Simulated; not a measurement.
Species: O₃, charge 0, singlet. O3 (ozone, SMILES [O+](=O)[O-]).
B3LYP-D3(BJ)/def2-TZVP minimum from the program:
```xyz
3

O     -0.0102     1.0756    -0.2169
O      0.0093     0.0011     0.4285
O      0.0009    -1.0767    -0.2116
```

Total energies in hartree. UHF or UKS for unpaired electrons; spin-orbit terms are left out. Cores are frozen in correlated methods. No relativity. The T1 diagnostic of O3 (O=[O+][O-], singlet) reaches 0.026 in the sets run. The restricted determinant of O3 (O=[O+][O-], singlet) is unstable towards broken spin symmetry in at least one set run.

| species | HF/cc-pVTZ | CCSD(T)/cc-pVTZ | HF/cc-pVQZ | CCSD(T)/cc-pVQZ | CCSDT(Q)/cc-pVTZ |
|---|---|---|---|---|---|
| 1: O3 (SMILES O=[O+][O-]) | -224.34683 | -225.13183 | -224.36509 | -225.20179 | -225.13777 |
| 2: O (triplet) | -74.81176 | -74.97396 | -74.81729 | -74.99357 | -74.97430 |

**Question.** Work out the enthalpy of formation at 298 K (by atomisation, with harmonic B3LYP-D3(BJ) thermal terms and the atoms' measured values of the G2/97 table; no spin-orbit terms) in kcal/mol: take Hartree-Fock from cc-pVQZ, extrapolate the CCSD(T) correlation energy as X^-3 (X = 3, 4), and add CCSDT(Q) - CCSD(T) in cc-pVTZ. The further terms named in the bracket sum to +0.28826 hartree. 1 hartree = 627.51 kcal/mol.

**Answer.** 
Species 1: correlation (64·(-0.83670) - 27·(-0.78500))/37 = -0.87443; step -0.00594; E1 = -224.36509 + (-0.87443) + (-0.00594) = -225.24546
Species 2: correlation (64·(-0.17628) - 27·(-0.16220))/37 = -0.18655; step -0.00034; E2 = -74.81729 + (-0.18655) + (-0.00034) = -75.00418
+1·E1 -3·E2 +0.28826 = 0.05534 hartree = 34.7 kcal/mol. Measured: 33.9 kcal/mol, 141.7 kJ/mol (Active Thermochemical Tables 1.112 (ions: stationary electron), as tabulated in the package chemicals); atomic spin-orbit terms, which the calculations lack, would raise the computed values. The composite differs from it by +0.8 kcal/mol; core, relativistic and spin-orbit terms are not in it.
